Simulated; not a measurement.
How the surface energy of the (100) face (lowest termination tried) of rock-salt SrTe moves with the method

No measured value is used here.

```tsv
level (code)	value (J/m²)
PBE	…
PBEsol	0.33
r²SCAN	0.33
```

Fill in the missing entries.


- PBE, value (J/m²): 0.28

Computed faces are unreconstructed. Each level is taken at its own relaxed cell. The program's density-functional and Hartree–Fock values are scalar-relativistic unless marked +SOC, with PAW data made under PBE.
